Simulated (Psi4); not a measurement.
**C2H3N (isocyanomethane): CEPA(3)/cc-pVDZ (sfX2C, density fitting)**

What is the energy change on altering one bond length of C2H3N (isocyanomethane) at CEPA(3)/cc-pVDZ (sfX2C, density fitting)? 

The calculation is run with Psi4 1.11.

3 further runs of the same task are left out: 1 that didn't finish, 2 set aside as unsound or not needed.

## 1. The molecule

C2H3N: 6 atoms, total charge 0, spin state singlet. As SMILES, `[C-]#[N+]C`. The shape is that of a GFN2-xTB optimisation.

Bond lengths: C1–N2 1.161 Å, N2–C3 1.396 Å, C3–H4 1.091 Å, C3–H5 1.091 Å, C3–H6 1.091 Å. Angles: C1–N2–C3 179.8°, N2–C3–H4 109.4°, N2–C3–H5 109.5°, N2–C3–H6 109.4°, H4–C3–H5 109.5°, H4–C3–H6 109.5°, H5–C3–H6 109.5°.

## 2. A single-point energy at CEPA(3)/cc-pVDZ (sfX2C, density fitting)

job.in reads:

```
memory 1600 MB

molecule mol {
  0 1
  C      1.50259683    -3.23213087     1.65882049
  N      0.65970339    -1.42952112     0.73266572
  C     -0.34447818     0.74169861    -0.38055305
  H     -2.13603303     0.27996293    -1.29225142
  H      0.97744194     1.46591725    -1.78826673
  H     -0.65924986     2.17407321     1.06958499
  units bohr
  symmetry c1
  no_reorient
  no_com
}

set basis cc-pVDZ
set scf_type df
set relativistic x2c

energy("cepa(3)")
print_variables()
```

Launch:

```sh
$ psi4 job.in job.out -n 1
```

job.out:

```text
[...]
  Running in c1 symmetry.
[...]
  Nuclear repulsion =   60.646268188024543
[...]
  Multiplicity = 1
[...]
  Nalpha       = 11
  Nbeta        = 11
[...]
    Number of basis functions: 57
[...]
    WARNING: The X2C and Dirac Hamiltonians have substatially different eigenvalues!
             This is probably caused by the recontraction of the basis set.
[...]
   @DF-RHF iter   1:  -131.92041422440047   -8.07598e-01   3.93394e-03 DIIS/ADIIS
[...]
   @DF-RHF iter  10:  -131.96032718530981   -3.09797e-12   5.20519e-09 DIIS
[...]
    Orbital Energies [Eh]
    ---------------------
    Doubly Occupied:
       1A    -15.606155     2A    -11.312426     3A    -11.277607
       4A     -1.278012     5A     -1.031627     6A     -0.739788
       7A     -0.643677     8A     -0.643643     9A     -0.467727
      10A     -0.467720    11A     -0.464557
[...]
  @DF-RHF Final Energy:  -131.96032718530981
   => Energetics <=
    Nuclear Repulsion Energy =             60.6462681880245427
    One-Electron Energy =                -297.3473108207369933
    Two-Electron Energy =                 104.7407154474026498
    Total Energy =                       -131.9603271853097795
[...]
 Multipole Moments:
 ------------------------------------------------------------------------------------
     Multipole            Electronic (a.u.)      Nuclear  (a.u.)        Total (a.u.)
 ------------------------------------------------------------------------------------
 L = 1.  Multiply by 2.5417464519 to convert [e a0] to [Debye]
 Dipole X            :        -10.2837375            9.7487947           -0.5349428
 Dipole Y            :         22.1822975          -21.0292880            1.1530095
 Dipole Z            :        -11.3788638           10.7873315           -0.5915322
 Magnitude           :                                                    1.4019647
[...]
      * SCS-MP2 total energy:                 -132.372722120014
[...]
      * MP2 total energy:                     -132.378143833034
[...]
```

Wall time 4.8 s (1 thread of Intel Xeon at 2.80GHz (Skylake/Cascade Lake), shared host); peak memory 0.29 GiB.

## 3. The distorted shape

c2h3n.dat reads:

```
memory 1600 MB

molecule {
  0 1
  C      2.21917342    -3.04744794     2.02347716
  N      1.37627998    -1.24483819     1.09732239
  C      0.37209841     0.92638154    -0.01589638
  H     -2.13603303     0.27996293    -1.29225142
  H      1.69401853     1.65060018    -1.42361006
  H      0.05732673     2.35875615     1.43424166
  units bohr
  symmetry c1
  no_reorient
  no_com
}

set globals {
  basis cc-pVDZ
  scf_type df
  relativistic x2c
}

energy('cepa(3)')
```

Launch:

```sh
$ psi4 c2h3n.dat c2h3n.out -n 1
```

c2h3n.out:

```text
[...]
  Running in c1 symmetry.
[...]
  Nuclear repulsion =   59.358454791404789
[...]
  Multiplicity = 1
[...]
  Nalpha       = 11
  Nbeta        = 11
[...]
    Number of basis functions: 57
[...]
    WARNING: The X2C and Dirac Hamiltonians have substatially different eigenvalues!
             This is probably caused by the recontraction of the basis set.
[...]
   @DF-RHF iter   1:  -131.85048823002336   -9.54970e-01   3.91434e-03 ADIIS/DIIS
[...]
   @DF-RHF iter  12:  -131.89717684752890   -1.08002e-12   4.48778e-09 DIIS
[...]
    Orbital Energies [Eh]
    ---------------------
    Doubly Occupied:
       1A    -15.613967     2A    -11.352668     3A    -11.285634
       4A     -1.283815     5A     -1.021054     6A     -0.734771
       7A     -0.651910     8A     -0.581666     9A     -0.474471
      10A     -0.470747    11A     -0.437270
[...]
  @DF-RHF Final Energy:  -131.89717684752890
   => Energetics <=
    Nuclear Repulsion Energy =             59.3584547914047889
    One-Electron Energy =                -294.6953185644941868
    Two-Electron Energy =                 103.4396869255604798
    Total Energy =                       -131.8971768475288968
[...]
 Multipole Moments:
 ------------------------------------------------------------------------------------
     Multipole            Electronic (a.u.)      Nuclear  (a.u.)        Total (a.u.)
 ------------------------------------------------------------------------------------
 L = 1.  Multiply by 2.5417464519 to convert [e a0] to [Debye]
 Dipole X            :        -25.1792191           24.7969031           -0.3823160
 Dipole Y            :         18.2738306          -17.1509465            1.1228842
 Dipole Z            :        -18.9418265           18.4451216           -0.4967049
 Magnitude           :                                                    1.2859822
[...]
      * SCS-MP2 total energy:                 -132.316224999604
[...]
      * MP2 total energy:                     -132.320772133298
[...]
```

It took 4.2 s on 1 thread of Intel Xeon at 2.80GHz (Skylake/Cascade Lake), shared host; peak memory 0.29 GiB.

## 4. Summary of results

At CEPA(3)/cc-pVDZ (sfX2C, density fitting):

```
                                                         quantity          value
                                        first shape: total energy  -132.40073 Eh
                 first shape: HOMO energy (Hartree–Fock orbitals)      -12.64 eV
                 first shape: LUMO energy (Hartree–Fock orbitals)        4.71 eV
               first shape: HOMO–LUMO gap (Hartree–Fock orbitals)       17.35 eV
                                  first shape: correlation energy     -440.4 mEh
                                    distorted shape: total energy  -132.34553 Eh
             distorted shape: HOMO energy (Hartree–Fock orbitals)      -11.90 eV
             distorted shape: LUMO energy (Hartree–Fock orbitals)        3.08 eV
           distorted shape: HOMO–LUMO gap (Hartree–Fock orbitals)       14.98 eV
                              distorted shape: correlation energy     -448.4 mEh
energy change with the C3–H4 bond stretched from 1.091 to 1.528 Å       1.502 eV
```

In words: With the C3–H4 bond stretched from 1.091 to 1.528 Å the energy rises by 1.50 eV (145 kJ/mol). The first shape isn't relaxed at this level, so the change isn't measured from a minimum.
